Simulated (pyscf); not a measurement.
Elementary routes open to `[CH3][Al]([CH3])[NH2]` + `[H][H]` in the gas phase (singlet surface):
A. `[CH3][AlH][CH3]` + `[NH3]` (Al–N, H–H broken; Al–H, H–N formed)
B. `[CH4]` + `[CH3][AlH][NH2]` (Al–C, H–H broken; C–H, Al–H formed)

Structures and frequencies: ωB97X-D3(BJ)/def2-SVP in PySCF.

Rank the routes by free-energy barrier at 1200 K, lowest first, for ωB97M-D3(BJ)/def2-TZVP energies (ideal gas, 1 atm, RRHO with modes under 100 cm⁻¹ raised to 100, one conformer, R ln 2 for chiral ones without a mode under 150 cm⁻¹).

A (238.5 kJ/mol), B (283.7 kJ/mol)

Route A is the fastest of these, ahead of the next by 45.1 kJ/mol. The most stable products are those of B (ΔG = -20.0 kJ/mol), whose barrier is 45.1 kJ/mol higher: the kinetic and the thermodynamic product differ. At 298 K A is still the fastest. A: On the product side the descent ends in an adduct with a Al–N contact (not fully relaxed), 121.1 kJ/mol under the separated species and 121.9 kJ/mol under the saddle at ωB97X-D3(BJ)/def2-TZVP. Only these routes are compared; each barrier is that of the saddle found, and lower ones may exist.
